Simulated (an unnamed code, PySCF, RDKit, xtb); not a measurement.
# Si2H5S: from the formula to a structure, part 2 of 2

Only the formula Si2H5S is given (odd number of electrons). Aim: find the structure of lowest free energy at 298.15 K, then its properties.

xtb, the unnamed code and PySCF; isolated molecules. The steps go on from the part before.

### 12 c548b at CCSD(T)/def2-SVP

File input.yaml:

```yaml
crystal:
  periodic: [false, false, false]
  atoms:
    - symbol: S
      position_ang: [0.645679, 0.949911, -2.384828]
    - symbol: Si
      position_ang: [-0.413432, 0.588093, 1.059286]
    - symbol: Si
      position_ang: [-1.003873, 0.252737, -1.179449]
    - symbol: H
      position_ang: [0.882847, -0.107412, 1.319795]
    - symbol: H
      position_ang: [-0.262540, 2.037396, 1.402138]
    - symbol: H
      position_ang: [-1.472242, -0.007041, 1.929930]
    - symbol: H
      position_ang: [-2.262905, 0.972576, -1.570928]
    - symbol: H
      position_ang: [-0.038497, 0.945489, -3.551895]
basis:
  gaussian:
    orbitals: def2-SVP
magnetization:
  spin_polarized: true
  initial_magnetization: 1
correlation:
  method: ccsd_t
  frozen_orbitals: {Si: 5, S: 5, H: 0}
scf:
  omitted_lower_state_checks: [cluster_reference]
```

Command:

```sh
$ dft run input.yaml --threads 1 --pin off --max-ram 2610MiB --events-out events.jsonl --progress --plain --runs-dir runs
```

The log of the run (excerpt; [...] marks lines left out):

```text
Warning: RAYON_NUM_THREADS=1 ignored (pool sized by the plan → 1); use --threads N
Functional definition: HF
  name "HF"
[...]
754 factors; integrals over basis functions are off by at most 1.0e-3 eV
[...]
mean field -26612.26479643 eV, -977.9826928278 hartree, gradient 1.6e-6 eV, S^2 0.756965; 0 other end points of the search recorded, 0 dependent functions left out
15 core orbitals not correlated: weight in the atoms' cores, before any rotation towards them, 1.000 or more for the frozen orbitals, at most 0.000 for the correlated occupied ones
reference -26612.26479643 eV, -977.9826928278 hartree; 10, 9 occupied and 54, 55 virtual orbitals, 754 factors
second order -8.59474014 eV of doubles, -0.00000000 eV of singles
cycle   1  -9.69963931 eV  change    -1.1e0 eV  update   8.4e-2
[...]
cycle  10  -10.13533349 eV  change    9.2e-6 eV  update   2.1e-5
perturbative correction -0.28959803 eV, -0.0106425311 hartree
Total energy: -26622.68972794 eV, -978.3658019946 hartree
Checks for a lower state left out: cluster_reference
```

Run time: 4.8 s. Hardware: 1 thread of Intel Xeon 6975P-C (Granite Rapids), shared host.

### 13 Putting it together

Energies in kcal/mol from c364a; G adds the thermal terms to the CCSD(T)/def2-SVP + MP2/def2-TZVPP - MP2/def2-SVP energy. The columns left of the relaxed level are at the tight-binding geometries.

```csv
label,SMILES,spin,GFN2-xTB,HF/STO-3G,r2SCAN-D4/def2-SVP,"r2SCAN-D4/def2-SVP, relaxed",HF/def2-SVP,MP2/def2-SVP,CCSD(T)/def2-SVP + MP2/def2-TZVPP - MP2/def2-SVP,G,share at equilibrium,T1
c364a,[SiH2]S[SiH3],doublet,0.0,0.0,0.0,0.0,0.0,0.0,0.0,0.0,100.0 %,0.014
c548b,[SiH3][SiH]S,doublet,20.1,8.8,10.1,9.4,12.8,12.0,11.3,11.0,< 0.1 %,0.015
c037a,[SiH3][SiH2][S],doublet,7.2,-6.1,10.0,10.5,7.7,12.8,12.3,12.8,< 0.1 %,0.018
```

Lowest found: c364a, `[SiH2]S[SiH3]`, a doublet of point group C1. Bond lengths: S1–Si2 2.150 Å, S1–Si3 2.160 Å, Si2–H4 1.494 Å, Si2–H5 1.500 Å, Si3–H6 1.493 Å, Si3–H7 1.492 Å, Si3–H8 1.488 Å. Angles: Si2–S1–Si3 99.9°, S1–Si2–H4 106.2°, S1–Si2–H5 111.4°, S1–Si3–H6 110.7°, S1–Si3–H7 111.2°, S1–Si3–H8 105.7°, H4–Si2–H5 110.7°, H6–Si3–H7 109.0°, H6–Si3–H8 110.2°, H7–Si3–H8 110.1°.

```xyz
8

S     0.4541    0.5730    0.6827
Si   -1.6221    0.9994    1.0446
Si    0.3820    0.1399   -1.4320
H    -1.7070    1.4896    2.4535
H    -2.1426    2.0342    0.0914
H    -0.1709    1.3008   -2.1898
H    -0.4555   -1.0634   -1.7079
H     1.7914   -0.1136   -1.8383
```

### 14 Density, orbitals and dipole (PBE0/def2-TZVPD)

File input.yaml:

```yaml
crystal:
  periodic: [false, false, false]
  atoms:
    - symbol: S
      position_ang: [0.454110, 0.573037, 0.682716]
    - symbol: Si
      position_ang: [-1.622075, 0.999353, 1.044573]
    - symbol: Si
      position_ang: [0.382033, 0.139892, -1.432033]
    - symbol: H
      position_ang: [-1.707007, 1.489629, 2.453510]
    - symbol: H
      position_ang: [-2.142583, 2.034190, 0.091418]
    - symbol: H
      position_ang: [-0.170878, 1.300811, -2.189777]
    - symbol: H
      position_ang: [-0.455454, -1.063354, -1.707857]
    - symbol: H
      position_ang: [1.791395, -0.113594, -1.838287]
basis:
  gaussian:
    orbitals: def2-TZVPD
magnetization:
  spin_polarized: true
  initial_magnetization: 1
hamiltonian:
  xc: pbe0
output: {forces: true, orbitals: {seedname: orbitals}}
```

Command:

```sh
$ dft run input.yaml --threads 1 --pin off --max-ram 2610MiB --events-out events.jsonl --progress --plain --runs-dir runs
```

The log of the run (excerpt; [...] marks lines left out):

```text
Warning: RAYON_NUM_THREADS=1 ignored (pool sized by the plan → 1); use --threads N
Functional definition: PBE0
  name "PBE0"
[...]
1162 factors; their error is unknown
[...]
mean field -26662.27260092 eV, -979.8204457463 hartree, gradient 2.8e-5 eV, S^2 0.753345; 0 other end points of the search recorded, 0 dependent functions left out
[...]
reference -26662.27264193 eV, -979.8204472535 hartree; 25, 24 occupied and 152, 153 virtual orbitals, 1162 factors
[...]
Atom 3 at    -1.707007     1.489629     2.453510 Å, force     0.015829    -0.032761    -0.107710 eV/Å
Atom 4 at    -2.142583     2.034190     0.091418 Å, force     0.062045    -0.087702     0.081844 eV/Å
Atom 5 at    -0.170878     1.300811    -2.189777 Å, force     0.052491    -0.103475     0.085515 eV/Å
Atom 6 at    -0.455454    -1.063354    -1.707857 Å, force     0.077643     0.106707     0.045103 eV/Å
Atom 7 at     1.791395    -0.113594    -1.838287 Å, force    -0.108534     0.020887     0.043722 eV/Å
Dipole moment:    -0.098254    -0.000199    -0.147823 e Å
```

Run time: 7.5 s. Hardware: 1 thread of Intel Xeon 6975P-C (Granite Rapids), shared host.

### 15 Frequencies after a tight-binding relaxation (GFN2-xTB)

File start.xyz:

```xyz
8
c364a
S      0.454110     0.573037     0.682716
Si    -1.622075     0.999353     1.044573
Si     0.382033     0.139892    -1.432033
H     -1.707007     1.489629     2.453510
H     -2.142583     2.034190     0.091418
H     -0.170878     1.300811    -2.189777
H     -0.455454    -1.063354    -1.707857
H      1.791395    -0.113594    -1.838287
```

Command:

```sh
$ xtb start.xyz --gfn 2 --ohess tight --uhf 1
```

The log of the run (excerpt; [...] marks lines left out):

```text
[...]
         ::                     SUMMARY                     ::
         :::::::::::::::::::::::::::::::::::::::::::::::::::::
         :: total energy              -9.247923406929 Eh    ::
         :: gradient norm              0.000684947201 Eh/a0 ::
         :: HOMO-LUMO gap              2.626559327685 eV    ::
         ::.................................................::
         :: SCC energy                -9.313769098172 Eh    ::
         :: -> isotropic ES            0.029419523909 Eh    ::
         :: -> anisotropic ES         -0.000889332768 Eh    ::
         :: -> anisotropic XC          0.002459370552 Eh    ::
         :: -> dispersion             -0.006036980864 Eh    ::
         :: repulsion energy           0.065845691243 Eh    ::
         :: add. restraining           0.000000000000 Eh    ::
         :: total charge               0.000000000000 e     ::
         :::::::::::::::::::::::::::::::::::::::::::::::::::::
[...]
          | TOTAL ENERGY               -9.247923406931 Eh   |
          | TOTAL ENTHALPY             -9.199048315327 Eh   |
          | TOTAL FREE ENERGY          -9.237329218579 Eh   |
          | GRADIENT NORM               0.000684905376 Eh/α |
[...]
```

### 16 Electronic excitations (TD-PBE0/def2-SVPD)

File input.py:

```python
from pyscf import gto, dft, tdscf

mol = gto.Mole()
mol.atom = '''
S    0.454110   0.573037   0.682716
Si  -1.622075   0.999353   1.044573
Si   0.382033   0.139892  -1.432033
H   -1.707007   1.489629   2.453510
H   -2.142583   2.034190   0.091418
H   -0.170878   1.300811  -2.189777
H   -0.455454  -1.063354  -1.707857
H    1.791395  -0.113594  -1.838287
'''
mol.spin = 1
mol.basis = 'def2-svpd'
mol.verbose = 3
mol.max_memory = 1860
mol.build()

ks = dft.UKS(mol, xc='pbe0')
ks = ks.density_fit(auxbasis='def2-universal-jkfit')
ks.grids.level = 2
ks.max_cycle = 100
ks.kernel()
if not ks.converged:
    ks = ks.newton().run(ks.mo_coeff, ks.mo_occ)

energy = ks.e_tot
print('E = %.10f Eh' % energy)

td = ks.TDA()
td.nstates = 5
td.kernel()
td.analyze()
roots = td.e * 27.211386
osc = td.oscillator_strength()
print('state   eV      nm      f')
for i, (w, f) in enumerate(zip(roots, osc), 1):
    print('%3d %9.4f %8.1f %9.5f' % (i, w, 1239.842 / w, f))
```

Command:

```sh
$ OMP_NUM_THREADS=1 python input.py
```

The log of the run:

```text
WARN: HOMO -0.172036815139206 >= LUMO -0.172036815139206

converged SCF energy = -979.485822102512  <S^2> = 0.75285087  2S+1 = 2.0028488
E = -979.4858221025 Eh
Excitation energies (eV)
[3.74006523 4.16597428 4.73423663 4.83821345 4.86139364]

** Excitation energies and oscillator strengths **
state   eV      nm      f
  1    3.7401    331.5   0.01768
  2    4.1660    297.6   0.02994
  3    4.7342    261.9   0.00893
  4    4.8382    256.3   0.01164
  5    4.8614    255.0   0.01873
```

The roots found:

```csv
excited state,energy (eV),strength
1,3.740,0.0177
2,4.166,0.0299
3,4.734,0.0089
4,4.838,0.0116
5,4.861,0.0187
```

### 17 The cation at the same geometry (PBE0/def2-TZVPD)

input.yaml: that of step 14 with these lines changed.

```diff
@@ -22,7 +22,4 @@
     orbitals: def2-TZVPD
-magnetization:
-  spin_polarized: true
-  initial_magnetization: 1
+total_charge: 1
 hamiltonian:
   xc: pbe0
-output: {forces: true, orbitals: {seedname: orbitals}}
```

Command:

```sh
$ dft run input.yaml --threads 1 --pin off --max-ram 2610MiB --events-out events.jsonl --progress --plain --runs-dir runs
```

The log of the run (excerpt; [...] marks lines left out):

```text
Warning: RAYON_NUM_THREADS=1 ignored (pool sized by the plan → 1); use --threads N
Functional definition: PBE0
  name "PBE0"
[...]
1162 factors; their error is unknown
[...]
mean field -26654.12412235 eV, -979.5209946823 hartree, gradient 1.4e-5 eV, S^2 0.000000; 0 other end points of the search recorded, 0 dependent functions left out
reference -26654.12415965 eV, -979.5209960528 hartree; 24, 24 occupied and 153, 153 virtual orbitals, 1162 factors
Total energy: -26654.12415965 eV, -979.5209960528 hartree
```

Wall time 3.3 s (1 thread of Intel Xeon 6975P-C (Granite Rapids), shared host).

Difference from the parent: 8.15 eV. Only this spin of the product was run; a higher spin can lie lower.

### 18 The anion at the same geometry (PBE0/def2-TZVPD)

input.yaml: that of step 17 with these lines changed.

```diff
@@ -1 +1,3 @@
+basis:
+  gaussian: {orbitals: def2-TZVPD}
 crystal:
@@ -19,7 +21,4 @@
       position_ang: [1.791395, -0.113594, -1.838287]
-basis:
-  gaussian:
-    orbitals: def2-TZVPD
-total_charge: 1
-hamiltonian:
-  xc: pbe0
+total_charge: -1
+hamiltonian: {xc: {name: PBE0}}
+scf: {lower_state_search: "off"}
```

Command:

```sh
$ dft run input.yaml --threads 1 --pin off --max-ram 2610MiB --events-out events.jsonl --progress --plain --runs-dir runs
```

The log of the run (excerpt; [...] marks lines left out):

```text
Warning: RAYON_NUM_THREADS=1 ignored (pool sized by the plan → 1); use --threads N
Functional definition: PBE0
  name "PBE0"
[...]
1162 factors; their error is unknown
[...]
mean field -26663.33895319 eV, -979.8596334696 hartree, gradient 3.7e-6 eV, S^2 0.000000; 0 other end points of the search recorded, 0 dependent functions left out
reference -26663.33899913 eV, -979.8596351578 hartree; 25, 25 occupied and 152, 152 virtual orbitals, 1162 factors
Total energy: -26663.33899913 eV, -979.8596351578 hartree
Checks for a lower state left out: stability, starts, cluster_reference, orbital_swaps, neighbouring_geometries, increment
```

It took 2.4 s on 1 thread of Intel Xeon 6975P-C (Granite Rapids), shared host.

Parent less the species with the added electron: 1.07 eV.

### 19 The quartet at the same geometry (PBE0/def2-TZVPD)

File input.yaml:

```yaml
crystal:
  periodic: [false, false, false]
  atoms:
    - {symbol: S, position_ang: [0.454110, 0.573037, 0.682716]}
    - {symbol: Si, position_ang: [-1.622075, 0.999353, 1.044573]}
    - {symbol: Si, position_ang: [0.382033, 0.139892, -1.432033]}
    - {symbol: H, position_ang: [-1.707007, 1.489629, 2.453510]}
    - {symbol: H, position_ang: [-2.142583, 2.034190, 0.091418]}
    - {symbol: H, position_ang: [-0.170878, 1.300811, -2.189777]}
    - {symbol: H, position_ang: [-0.455454, -1.063354, -1.707857]}
    - {symbol: H, position_ang: [1.791395, -0.113594, -1.838287]}
basis:
  gaussian: {orbitals: def2-TZVPD}
magnetization: {spin_polarized: true, initial_magnetization: 3}
hamiltonian: {xc: pbe0}
```

Command:

```sh
$ dft run input.yaml --threads 1 --pin off --max-ram 2610MiB --events-out events.jsonl --progress --plain --runs-dir runs
```

The log of the run (excerpt; [...] marks lines left out):

```text
Warning: RAYON_NUM_THREADS=1 ignored (pool sized by the plan → 1); use --threads N
Functional definition: PBE0
  name "PBE0"
[...]
1162 factors; their error is unknown
[...]
mean field -26656.66941755 eV, -979.6145325555 hartree, gradient 1.5e-5 eV, S^2 3.759117; 7 other end points of the search recorded, 0 dependent functions left out
reference -26656.66946955 eV, -979.6145344663 hartree; 26, 23 occupied and 151, 154 virtual orbitals, 1162 factors
Total energy: -26656.66946955 eV, -979.6145344663 hartree
```

Run time: 18 s. Hardware: 1 thread of Intel Xeon 6975P-C (Granite Rapids), shared host; peak memory 0.51 GiB.

It lies 5.60 eV above the doublet.

### 20 Stability of the SCF solution (PBE0/def2-SVP)

File calc.py:

```python
# [SiH2]S[SiH3]
from pyscf import gto, dft

molecule = gto.Mole()
molecule.atom = [
    ('S', (0.454110, 0.573037, 0.682716)),
    ('Si', (-1.622075, 0.999353, 1.044573)),
    ('Si', (0.382033, 0.139892, -1.432033)),
    ('H', (-1.707007, 1.489629, 2.453510)),
    ('H', (-2.142583, 2.034190, 0.091418)),
    ('H', (-0.170878, 1.300811, -2.189777)),
    ('H', (-0.455454, -1.063354, -1.707857)),
    ('H', (1.791395, -0.113594, -1.838287)),
]
molecule.verbose = 3
molecule.spin = 1
molecule.max_memory = 1860
molecule.basis = 'def2-svp'
molecule.build()

mf = dft.UKS(molecule)
mf.xc = 'pbe0'
mf = mf.density_fit(auxbasis='def2-universal-jkfit')
mf.max_cycle = 100
mf.grids.level = 3
mf.kernel()
if not mf.converged:
    mf = mf.newton().run(mf.mo_coeff, mf.mo_occ)

etot = mf.e_tot
print('E(%s) = %.9f' % ('PBE0', etot))
mo_i, mo_e, stable_i, stable_e = mf.stability(internal=True, external=True, return_status=True)
print('stable: internal', stable_i, 'external', stable_e)
```

Command:

```sh
$ OMP_NUM_THREADS=1 python calc.py
```

The log of the run:

```text
WARN: HOMO -0.170997974211978 >= LUMO -0.170997974211978

converged SCF energy = -979.475815276811  <S^2> = 0.75217868  2S+1 = 2.0021775
E(PBE0) = -979.475815277
<class 'pyscf.df.df_jk.DFUKS'> wavefunction is stable in the internal stability analysis
<class 'pyscf.df.df_jk.DFUKS'> wavefunction is stable in the real -> complex stability analysis
<class 'pyscf.df.df_jk.DFUKS'> wavefunction has an UHF/UKS -> GHF/GKS instability
stable: internal True external False
```

The stability test raises a flag; for an open shell a flag towards a general spinor solution can be the free rotation of the spin.

### 21 Outcome

What follows sums up all 2 parts.

| quantity | value |
| --- | --- |
| lowest structure found | [SiH2]S[SiH3], doublet, C1 |
| next finalist | [SiH3][SiH]S, doublet, 11.0 kcal/mol higher in G |
| share at equilibrium, among the finalists | 100.0 % |
| funnel | 35 starts, 28 minima at GFN2-xTB, 8 screening runs, 2 rescued, 6 relaxed, 3 ranked |
| harmonic wavenumbers, lowest and highest (r2SCAN-D4/def2-SVP) | 65 and 2255 cm⁻¹ |
| rotational constants, same geometry | 0.3403, 0.0929, 0.07569 cm⁻¹ |
| dipole moment (PBE0/def2-TZVPD) | 0.85 D |
| HOMO energy (highest over α and β) (PBE0/def2-TZVPD) | -6.12 eV |
| LUMO energy (lowest over α and β) (PBE0/def2-TZVPD) | -2.68 eV |
| lowest excitation (TD-PBE0/def2-SVPD) | 3.74 eV (f = 0.018) |
| strongest of the states computed, same level | 4.17 eV (f = 0.030) |
| vertical ionisation energy (to the singlet cation) | 8.15 eV |
| vertical electron affinity | 1.07 eV |
| vertical quartet less doublet | +5.60 eV |

The search ends on `[SiH2]S[SiH3]`. Among the finalists first place is clear (11.0 kcal/mol); structures outside the list aren't covered. GFN2-xTB, r2SCAN-D4/def2-SVP, r2SCAN-D4/def2-SVP, relaxed, HF/def2-SVP and MP2/def2-SVP already put its bonding pattern lowest among the structures in one piece; HF/STO-3G favours the doublet [SiH3][SiH2][S]. 4 minima inside the window were never screened. The stability test raises a flag; for an open shell a flag towards a general spinor solution can be the free rotation of the spin. Lowest found is not proven lowest: the search is finite, and each finalist counts with one conformer. Patterns outside the rules of the enumeration were met only by chance.
